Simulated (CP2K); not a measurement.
**[CHO2]− (SMILES O=C[O-]): PBE/DZVP-MOLOPT-SR-GTH (core potential)**

What is the energy change on altering one bond length of [CHO2]− at PBE/DZVP-MOLOPT-SR-GTH (core potential)? 

The results are computed with CP2K 2026.2.

## 1. The structure to begin with

[CHO2]−: 4 atoms, total charge -1, spin state singlet. SMILES: `O=C[O-]`. The coordinates come from a PBE0-D4/def2-TZVPD relaxation.

Bond lengths: O1–C2 1.246 Å, C2–O3 1.246 Å, C2–H4 1.139 Å. Angles: O1–C2–O3 130.4°, O1–C2–H4 114.8°, O3–C2–H4 114.8°.

## 2. The energy at PBE/DZVP-MOLOPT-SR-GTH (core potential)

run.inp reads:

```
&GLOBAL
    PROJECT_NAME run
    RUN_TYPE ENERGY
    PRINT_LEVEL MEDIUM
&END GLOBAL

&FORCE_EVAL
    METHOD QUICKSTEP
    &DFT
        BASIS_SET_FILE_NAME BASIS_MOLOPT
        POTENTIAL_FILE_NAME GTH_POTENTIALS
        CHARGE -1
        &QS
            METHOD GPW
            EPS_DEFAULT 1.0E-10
        &END QS
        &MGRID
            CUTOFF 400
            REL_CUTOFF 50
            NGRIDS 4
        &END MGRID
        &POISSON
            PERIODIC NONE
            POISSON_SOLVER WAVELET
        &END POISSON
        &SCF
            SCF_GUESS ATOMIC
            EPS_SCF 1.0E-06
            MAX_SCF 30
            &OT
                MINIMIZER DIIS
                PRECONDITIONER FULL_ALL
            &END OT
            &OUTER_SCF
                EPS_SCF 1.0E-06
                MAX_SCF 10
            &END OUTER_SCF
        &END SCF
        &XC
            &XC_FUNCTIONAL PBE
            &END XC_FUNCTIONAL
        &END XC
        &PRINT
            &MOMENTS
                PERIODIC F
                REFERENCE COM
                MAX_MOMENT 1
            &END MOMENTS
            &MO_CUBES
                NLUMO 1
                NHOMO -1
                WRITE_CUBE F
            &END MO_CUBES
            &HIRSHFELD OFF
            &END HIRSHFELD
        &END PRINT
    &END DFT
    &SUBSYS
        &CELL
            ABC 12 12 12
            PERIODIC NONE
        &END CELL
        &COORD
            O     -1.183780     0.021190     0.418310
            C     -0.008510    -0.020630     0.007780
            O      0.790720    -0.973690    -0.058790
            H      0.401570     0.973130    -0.367300
        &END COORD
        &TOPOLOGY
            &CENTER_COORDINATES
            &END CENTER_COORDINATES
        &END TOPOLOGY
        &KIND O
            BASIS_SET DZVP-MOLOPT-SR-GTH-q6
            POTENTIAL GTH-PBE-q6
        &END KIND
        &KIND C
            BASIS_SET DZVP-MOLOPT-SR-GTH-q4
            POTENTIAL GTH-PBE-q4
        &END KIND
        &KIND H
            BASIS_SET DZVP-MOLOPT-SR-GTH-q1
            POTENTIAL GTH-PBE-q1
        &END KIND
    &END SUBSYS
&END FORCE_EVAL
```

On the command line:

```bash
OMP_NUM_THREADS=1 cp2k.psmp -i run.inp > run.out 2>&1
```

Output:

```text
CP2K| version string:                                       CP2K version 2026.2
[...]
 GLOBAL| Method name                                                        CP2K
[...]
 GLOBAL| Run type                                                         ENERGY
[...]
 DFT| Spin restricted Kohn-Sham (RKS) calculation                            RKS
 DFT| Multiplicity                                                             1
[...]
 DFT| Charge                                                                  -1
[...]
 FUNCTIONAL| PBE:
 QS| Method:                                                                 GPW
[...]
 QS| Density cutoff [a.u.]:                                                200.0
[...]
 QS| Relative density cutoff [a.u.]:                                        25.0
[...]
                             - Atoms:                                          4
[...]
                             - Spherical basis functions:                     44
[...]
 Number of electrons:                                                         18
[...]
     1 OT DIIS     0.15E+00    3.1     0.30538729       -35.8704422278 -3.59E+01
[...]
     5 OT DIIS     0.15E+00    2.6     0.00000030       -38.3613066166 -2.23E-11
  *** SCF run converged in     5 steps ***
[...]
  Overlap energy of the core charge distribution:               0.00000043527179
  Self energy of the core charge distribution:                -97.79789604363235
  Core Hamiltonian energy:                                     28.58280574914974
  Hartree energy:                                              40.22341803642172
  Exchange-correlation energy:                                 -9.36963479380659
  Total energy:                                               -38.36130661659568
[...]
                     Mulliken Population Analysis
 #  Atom  Element  Kind  Atomic population                           Net charge
       1     O        1          6.543196                             -0.543196
       2     C        2          3.943136                              0.056864
       3     O        1          6.543052                             -0.543052
       4     H        3          0.970616                              0.029384
 # Total charge                             18.000000                 -1.000000
[...]
  Dipole moment [Debye]
    X=  0.3556108E+00 Y=  0.8612316E+00 Z= -0.3248760E+00  Total=      0.9867742
[...]
 HOMO - LUMO gap [eV] :    5.650063
 ENERGY| Total FORCE_EVAL ( QS ) energy [hartree]            -38.361306616595684
[...]
```

Wall time 93 s (1 thread of Arm Neoverse V1, shared host); peak memory 1.2 GiB.

## 3. The distorted shape at the same level

calc.inp reads:

```
&GLOBAL
   PROJECT calc
   RUN_TYPE ENERGY
   PRINT_LEVEL MEDIUM
&END GLOBAL
&FORCE_EVAL
   METHOD QUICKSTEP
   &DFT
      BASIS_SET_FILE_NAME BASIS_MOLOPT
      POTENTIAL_FILE_NAME GTH_POTENTIALS
      CHARGE -1
      &QS
         METHOD GPW
         EPS_DEFAULT 1.0E-10
      &END QS
      &MGRID
         CUTOFF 400
         REL_CUTOFF 50
         NGRIDS 4
      &END MGRID
      &POISSON
         PERIODIC NONE
         POISSON_SOLVER WAVELET
      &END POISSON
      &SCF
         SCF_GUESS ATOMIC
         EPS_SCF 1.0E-06
         MAX_SCF 80
         ADDED_MOS 5
         &DIAGONALIZATION
            ALGORITHM STANDARD
         &END DIAGONALIZATION
         &MIXING
            METHOD PULAY_MIXING
            ALPHA 0.4
            NBUFFER 4
         &END MIXING
      &END SCF
      &XC
         &XC_FUNCTIONAL PBE
         &END XC_FUNCTIONAL
      &END XC
      &PRINT
         &MOMENTS
            PERIODIC F
            REFERENCE COM
            MAX_MOMENT 1
         &END MOMENTS
         &MO ON
            ENERGIES T
            OCCUPATION_NUMBERS T
            NDIGITS 6
            &EACH
               QS_SCF 0
            &END EACH
            ADD_LAST NUMERIC
         &END MO
         &HIRSHFELD OFF
         &END HIRSHFELD
      &END PRINT
   &END DFT
   &SUBSYS
      &CELL
         ABC 12.2 12.2 12.2
         PERIODIC NONE
      &END CELL
      &COORD
         UNIT bohr
         O     -2.5702486     0.0519013     0.9068909
         C     -0.0160816    -0.0389850     0.0147021
         O      1.4942442    -1.8400074    -0.1110970
         H      0.7588573     1.8389492    -0.6940964
      &END COORD
      &TOPOLOGY
         &CENTER_COORDINATES
         &END CENTER_COORDINATES
      &END TOPOLOGY
      &KIND O
         BASIS_SET DZVP-MOLOPT-SR-GTH-q6
         POTENTIAL GTH-PBE-q6
      &END KIND
      &KIND C
         BASIS_SET DZVP-MOLOPT-SR-GTH-q4
         POTENTIAL GTH-PBE-q4
      &END KIND
      &KIND H
         BASIS_SET DZVP-MOLOPT-SR-GTH-q1
         POTENTIAL GTH-PBE-q1
      &END KIND
   &END SUBSYS
&END FORCE_EVAL
```

On the command line:

```bash
OMP_NUM_THREADS=1 cp2k.psmp -i calc.inp > calc.out 2>&1
```

Output:

```text
CP2K| version string:                                       CP2K version 2026.2
[...]
 GLOBAL| Method name                                                        CP2K
[...]
 GLOBAL| Run type                                                         ENERGY
[...]
 DFT| Spin restricted Kohn-Sham (RKS) calculation                            RKS
 DFT| Multiplicity                                                             1
[...]
 DFT| Charge                                                                  -1
[...]
 FUNCTIONAL| PBE:
 QS| Method:                                                                 GPW
[...]
 QS| Density cutoff [a.u.]:                                                200.0
[...]
 QS| Relative density cutoff [a.u.]:                                        25.0
[...]
                             - Atoms:                                          4
[...]
                             - Spherical basis functions:                     44
[...]
 Number of electrons:                                                         18
[...]
     1 NoMix/Diag. 0.40E+00    3.0     1.18061120       -38.2868494440 -3.83E+01
[...]
    30 Pulay/Diag. 0.40E+00    2.9     0.00000034       -38.3425832403 -5.05E-06
  *** SCF run converged in    30 steps ***
[...]
  Overlap energy of the core charge distribution:               0.00000025960628
  Self energy of the core charge distribution:                -97.79789604363235
  Core Hamiltonian energy:                                     28.13975604014941
  Hartree energy:                                              40.57005829882432
  Exchange-correlation energy:                                 -9.25450179526138
  Total energy:                                               -38.34258324031372
[...]
                     Mulliken Population Analysis
 #  Atom  Element  Kind  Atomic population                           Net charge
       1     O        1          6.630687                             -0.630687
       2     C        2          3.914601                              0.085399
       3     O        1          6.492220                             -0.492220
       4     H        3          0.962492                              0.037508
 # Total charge                             18.000000                 -1.000000
[...]
  Dipole moment [Debye]
    X=  0.1319482E+01 Y=  0.7125681E+00 Z= -0.6358542E+00  Total=      1.6288333
 ENERGY| Total FORCE_EVAL ( QS ) energy [hartree]            -38.342583240313715
[...]
```

Wall time 88 s (1 thread of Arm Neoverse V1, shared host); peak memory 1.7 GiB.

## 4. Outcome

At PBE/DZVP-MOLOPT-SR-GTH (core potential):

```
                                                              quantity         value
                                             first shape: total energy  -38.36131 Eh
                                              first shape: HOMO energy       1.24 eV
                                              first shape: LUMO energy       6.89 eV
    first shape: HOMO–LUMO gap (to an unbound level, set by the basis)       5.65 eV
                                         distorted shape: total energy  -38.34258 Eh
                                          distorted shape: HOMO energy       1.46 eV
                                          distorted shape: LUMO energy       5.85 eV
distorted shape: HOMO–LUMO gap (to an unbound level, set by the basis)       4.39 eV
     energy change with the O1–C2 bond stretched from 1.246 to 1.433 Å      0.509 eV
```

With the O1–C2 bond stretched from 1.246 to 1.433 Å the energy rises by 0.51 eV (49.2 kJ/mol). The first shape isn't relaxed at this level, so the change isn't measured from a minimum. The HOMO (first shape) lies at positive energy, 1.24 eV, as semi-local functionals often give for anions; only total energies tell whether the electron is bound. The HOMO (distorted shape) lies at positive energy, 1.46 eV, as semi-local functionals often give for anions; only total energies tell whether the electron is bound.
